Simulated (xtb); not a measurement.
xtb input (GFN1-xTB):

```bash
xtb mol.xyz --gfn 1 --sp --chrg 0 --uhf 0
```
mol.xyz:
```
8

C     -1.18435373     0.16935220     0.19993842
C      0.30797163     0.19384436     0.42277407
F      0.96245726    -0.39075444    -0.66767914
H     -1.54195153    -0.85550142     0.09361523
H     -1.69398739     0.62584095     1.05159404
H     -1.44953683     0.72679353    -0.69919608
H      0.59445859    -0.37365740     1.31119492
H      0.68719436     1.21413485     0.51562919
```

End of the output:

```
         :::::::::::::::::::::::::::::::::::::::::::::::::::::
         ::                     SUMMARY                     ::
         :::::::::::::::::::::::::::::::::::::::::::::::::::::
         :: total energy             -12.070954817897 Eh    ::
         :: gradient norm              0.024024270887 Eh/a0 ::
         :: HOMO-LUMO gap              9.313790347340 eV    ::
         ::.................................................::
         :: SCC energy               -12.170850139453 Eh    ::
         :: -> electrostatic           0.022353004578 Eh    ::
         :: repulsion energy           0.101291615983 Eh    ::
         :: dispersion energy         -0.001396294427 Eh    ::
         :: halogen bond corr.         0.000000000000 Eh    ::
         :: add. restraining           0.000000000000 Eh    ::
         :: total charge               0.000000000000 e     ::
         :::::::::::::::::::::::::::::::::::::::::::::::::::::

           -------------------------------------------------
          |                Property Printout                |
           -------------------------------------------------

    * Orbital Energies and Occupations

         #    Occupation            Energy/Eh            Energy/eV
      -------------------------------------------------------------
         1        2.0000           -0.8311027             -22.6155
         2        2.0000           -0.6682736             -18.1846
         3        2.0000           -0.6309662             -17.1695
         4        2.0000           -0.5857941             -15.9403
         5        2.0000           -0.5773955             -15.7117
         6        2.0000           -0.5541004             -15.0778
         7        2.0000           -0.5247083             -14.2780
         8        2.0000           -0.5227121             -14.2237
         9        2.0000           -0.4868239             -13.2472
        10        2.0000           -0.4812017             -13.0942 (HOMO)
        11                         -0.1389262              -3.7804 (LUMO)
        12                         -0.1275445              -3.4707
        13                         -0.0943022              -2.5661
        14                         -0.0764932              -2.0815
        15                         -0.0592314              -1.6118
        16                         -0.0472390              -1.2854
Note: The following floating-point exceptions are signalling: IEEE_DENORMAL
normal termination of xtb
        17                          0.1211962               3.2979
        18                          0.1974763               5.3736
        19                          0.2538371               6.9073
        20                          0.3155290               8.5860
        21                          0.3478481               9.4654
        22                          0.4331474              11.7865
      -------------------------------------------------------------
                  HL-Gap            0.3422755 Eh            9.3138 eV
             Fermi-level           -0.3100640 Eh           -8.4373 eV

  Mulliken/CM5 charges         n(s)   n(p)   n(d)
     1C    -0.09981 -0.24793   1.009  3.091  0.000
     2C     0.20739  0.11816   1.025  2.768  0.000
     3F    -0.29598 -0.32480   1.836  5.460  0.000
     4H     0.04664  0.09872   0.953  0.000  0.000
     5H     0.03696  0.08816   0.963  0.000  0.000
     6H     0.04664  0.09872   0.953  0.000  0.000
     7H     0.02908  0.08449   0.971  0.000  0.000
     8H     0.02908  0.08449   0.971  0.000  0.000

Wiberg/Mayer (AO) data.
largest (>0.10) Wiberg bond orders for each atom

 ---------------------------------------------------------------------------
     #   Z sym  total        # sym  WBO       # sym  WBO       # sym  WBO
 ---------------------------------------------------------------------------
     1   6 C    3.995 --     2 C    1.023     4 H    0.985     6 H    0.985
                             5 H    0.983
     2   6 C    3.879 --     1 C    1.023     7 H    0.977     8 H    0.977
                             3 F    0.897
     3   9 F    0.982 --     2 C    0.897
     4   1 H    1.004 --     1 C    0.985
     5   1 H    1.003 --     1 C    0.983
     6   1 H    1.004 --     1 C    0.985
     7   1 H    1.017 --     2 C    0.977
     8   1 H    1.017 --     2 C    0.977
 ---------------------------------------------------------------------------

Topologies differ in total number of bonds
Writing topology from bond orders to xtbtopo.mol

 dipole moment from electron density (au)
     X       Y       Z
  -0.5101   0.3781   0.6952  total (Debye):    2.393

           -------------------------------------------------
          | TOTAL ENERGY              -12.070954817897 Eh   |
          | GRADIENT NORM               0.024024270887 Eh/α |
          | HOMO-LUMO GAP               9.313790347340 eV   |
           -------------------------------------------------

------------------------------------------------------------------------
------------------------------------------------------------------------
 total:
 SCF:
```
